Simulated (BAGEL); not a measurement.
**HF/6-31G(d) (density fitting with qzvpp-jkfit, spherical functions) run of C2H6O2 (SMILES OCCO)**

Aim: the energy change on altering one bond length of C2H6O2 at HF/6-31G* (density fitting with qzvpp-jkfit, spherical functions), from 2 runs. 

Program for the calculation: BAGEL 1.2.2.

2 further runs of the same task are left out: 2 set aside as unsound or not needed.

## (1) Starting point

C2H6O2 has 10 atoms, charge 0, and is taken as a singlet. SMILES: `OCCO`. The coordinates come from a PBE0-D4/def2-TZVP relaxation. This is a higher conformer, about 11 kJ/mol above the lowest found by a separate search.

Bond lengths: O1–C2 1.411 Å, C2–C3 1.514 Å, C3–O4 1.410 Å, O1–H5 0.959 Å, C2–H6 1.098 Å, C2–H7 1.101 Å, C3–H8 1.098 Å, C3–H9 1.092 Å, O4–H10 0.960 Å. Some angles: O1–C2–C3 107.6°, C2–C3–O4 111.8°, O1–C2–H6 112.0°, O1–C2–H7 111.2°, C3–C2–H6 109.0°, C3–C2–H7 109.3°, C2–O1–H5 108.9°, C2–C3–H8 109.3°, C2–C3–H9 109.4°, O4–C3–H8 112.0°.

## (2) The energy at HF/6-31G(d) (density fitting with qzvpp-jkfit, spherical functions)

calc.json reads:

```json
{ "bagel": [

{
  "title": "molecule",
  "basis": "6-31gs.json",
  "df_basis": "qzvpp-jkfit",
  "angstrom": true,
  "geometry": [
    { "atom": "O", "xyz": [      -1.732000,       0.054800,      -0.233100 ] },
    { "atom": "C", "xyz": [      -0.380800,       0.456800,      -0.281400 ] },
    { "atom": "C", "xyz": [       0.425300,      -0.548600,       0.513500 ] },
    { "atom": "O", "xyz": [       1.797400,      -0.224600,       0.528400 ] },
    { "atom": "H", "xyz": [      -2.268700,       0.718300,      -0.670600 ] },
    { "atom": "H", "xyz": [      -0.233000,       1.454800,       0.151200 ] },
    { "atom": "H", "xyz": [      -0.009800,       0.482600,      -1.318200 ] },
    { "atom": "H", "xyz": [       0.244000,      -1.555600,       0.116200 ] },
    { "atom": "H", "xyz": [       0.091100,      -0.540900,       1.552900 ] },
    { "atom": "H", "xyz": [       2.149700,      -0.348800,      -0.356200 ] }
  ]
},

{ "title": "hf" },

{ "title": "print", "file": "orbitals.molden", "orbitals": true }

]}
```

The basis set 6-31G* is read from a file made from the Basis Set Exchange's data (not shown).

Started as:

```console
$ BAGEL_NUM_THREADS=1 BAGEL calc.json > calc.out
```

What it wrote:

```text
* using 1 threads per process

  ===============================================================
  ===============================================================

  *** Geometry ***

  { "atom" : "O", "xyz" : [     -3.273006,      0.103557,     -0.440495 ] },
  { "atom" : "C", "xyz" : [     -0.719608,      0.863227,     -0.531769 ] },
  { "atom" : "C", "xyz" : [      0.803701,     -1.036704,      0.970374 ] },
  { "atom" : "O", "xyz" : [      3.396594,     -0.424432,      0.998531 ] },
  { "atom" : "H", "xyz" : [     -4.287222,      1.357390,     -1.267250 ] },
  { "atom" : "H", "xyz" : [     -0.440306,      2.749174,      0.285727 ] },
  { "atom" : "H", "xyz" : [     -0.018519,      0.911982,     -2.491037 ] },
  { "atom" : "H", "xyz" : [      0.461093,     -2.939658,      0.219586 ] },
  { "atom" : "H", "xyz" : [      0.172154,     -1.022153,      2.934556 ] },
  { "atom" : "H", "xyz" : [      4.062344,     -0.659136,     -0.673120 ] },

  Number of auxiliary basis functions:      412

  Since a DF basis is specified, we compute 2- and 3-index integrals:
    o Being stored without compression. Storage requirement is 0.015 GB

  Number of basis functions:       68
  Number of electrons      :       34

    * METHOD: MOLECULE                             0.14

  *** RHF ***

  === Nuclear Repulsion ===
   130.7136694370

      * DIIS with orbital gradients will be used.

  === RHF iteration (6-31gs.json) ===
      0       -228.70565694          0.02492688           0.03
      1       -228.85770078          0.01356756           0.03
      2       -228.91703408          0.00203095           0.03
      3       -228.91855649          0.00041460           0.03
      4       -228.91861593          0.00008954           0.03
      5       -228.91862047          0.00002277           0.03
      6       -228.91862087          0.00000581           0.03
      7       -228.91862089          0.00000210           0.03
      8       -228.91862090          0.00000067           0.03
      9       -228.91862090          0.00000021           0.03
     10       -228.91862090          0.00000009           0.03
     11       -228.91862090          0.00000003           0.03
     12       -228.91862090          0.00000001           0.03
    * SCF iteration converged.

    * Permanent dipole moment:
           (    0.170741,    -0.393694,     0.873236) a.u.

    * METHOD: HF                                   0.53

    * METHOD: PRINT                                0.01

  ===============================================================
```

It took 0.85 s on 1 thread of Arm Neoverse V2, shared host.

## (3) The distorted shape at the same level

calc.json reads:

```json
{ "bagel": [

{
  "title": "molecule",
  "basis": "6-31gs.json",
  "df_basis": "qzvpp-jkfit",
  "angstrom": true,
  "geometry": [
    { "atom": "O", "xyz": [   -1.843291,    0.047061,    0.077916 ] },
    { "atom": "C", "xyz": [   -0.492091,    0.449061,    0.029616 ] },
    { "atom": "C", "xyz": [    0.314009,   -0.556339,    0.824516 ] },
    { "atom": "O", "xyz": [    1.686109,   -0.232339,    0.839416 ] },
    { "atom": "H", "xyz": [   -2.379991,    0.710561,   -0.359584 ] },
    { "atom": "H", "xyz": [   -0.344291,    1.447061,    0.462216 ] },
    { "atom": "H", "xyz": [   -0.009800,    0.482600,   -1.318200 ] },
    { "atom": "H", "xyz": [    0.132709,   -1.563339,    0.427216 ] },
    { "atom": "H", "xyz": [   -0.020191,   -0.548639,    1.863916 ] },
    { "atom": "H", "xyz": [    2.038409,   -0.356539,   -0.045184 ] }
  ]
},
{ "title": "hf" },
{ "title": "print", "file": "orbitals.molden", "orbitals": true }

]}
```

The basis set 6-31G* is read from a file made from the Basis Set Exchange's data (not shown).

Started as:

```console
$ BAGEL_NUM_THREADS=1 BAGEL calc.json > calc.out
```

What it wrote:

```text
* using 1 threads per process

  ===============================================================
  ===============================================================

  *** Geometry ***

  { "atom" : "O", "xyz" : [     -3.483315,      0.088932,      0.147240 ] },
  { "atom" : "C", "xyz" : [     -0.929917,      0.848602,      0.055966 ] },
  { "atom" : "C", "xyz" : [      0.593391,     -1.051328,      1.558109 ] },
  { "atom" : "O", "xyz" : [      3.186284,     -0.439057,      1.586266 ] },
  { "atom" : "H", "xyz" : [     -4.497531,      1.342766,     -0.679515 ] },
  { "atom" : "H", "xyz" : [     -0.650616,      2.734549,      0.873462 ] },
  { "atom" : "H", "xyz" : [     -0.018519,      0.911982,     -2.491037 ] },
  { "atom" : "H", "xyz" : [      0.250784,     -2.954283,      0.807321 ] },
  { "atom" : "H", "xyz" : [     -0.038155,     -1.036777,      3.522291 ] },
  { "atom" : "H", "xyz" : [      3.852035,     -0.673761,     -0.085385 ] },

  Number of auxiliary basis functions:      412

  Since a DF basis is specified, we compute 2- and 3-index integrals:
    o Being stored without compression. Storage requirement is 0.015 GB

  Number of basis functions:       68
  Number of electrons      :       34

    * METHOD: MOLECULE                             0.14

  *** RHF ***

  === Nuclear Repulsion ===
   129.4807533848

      * DIIS with orbital gradients will be used.

  === RHF iteration (6-31gs.json) ===
      0       -228.65937436          0.02510274           0.03
      1       -228.81288237          0.01398078           0.03
      2       -228.87605712          0.00206147           0.03
      3       -228.87773409          0.00045137           0.03
      4       -228.87780901          0.00010953           0.03
      5       -228.87781652          0.00003032           0.03
      6       -228.87781725          0.00000862           0.03
      7       -228.87781730          0.00000307           0.03
      8       -228.87781731          0.00000097           0.03
      9       -228.87781731          0.00000038           0.03
     10       -228.87781731          0.00000012           0.03
     11       -228.87781731          0.00000005           0.03
     12       -228.87781731          0.00000002           0.03
     13       -228.87781731          0.00000001           0.03
    * SCF iteration converged.

    * Permanent dipole moment:
           (    0.271206,    -0.369773,     0.644526) a.u.

    * METHOD: HF                                   0.57

    * METHOD: PRINT                                0.01

  ===============================================================
```

It took 0.89 s on 1 thread of Arm Neoverse V2, shared host.

## (4) Summary of results

Level: HF/6-31G* (density fitting with qzvpp-jkfit, spherical functions).

```
                                                         quantity          value
                                        first shape: total energy  -228.91862 Eh
                                       first shape: dipole moment         2.47 D
                                         first shape: HOMO energy      -12.01 eV
                                         first shape: LUMO energy        5.87 eV
                                       first shape: HOMO–LUMO gap       17.87 eV
                                    distorted shape: total energy  -228.87782 Eh
                                   distorted shape: dipole moment         2.01 D
                                     distorted shape: HOMO energy      -11.43 eV
                                     distorted shape: LUMO energy        5.31 eV
                                   distorted shape: HOMO–LUMO gap       16.74 eV
energy change with the C2–H7 bond stretched from 1.101 to 1.432 Å       1.110 eV
```

In words: With the C2–H7 bond stretched from 1.101 to 1.432 Å the energy rises by 1.11 eV (26 kcal/mol). The first shape isn't relaxed at this level, so the change isn't measured from a minimum.
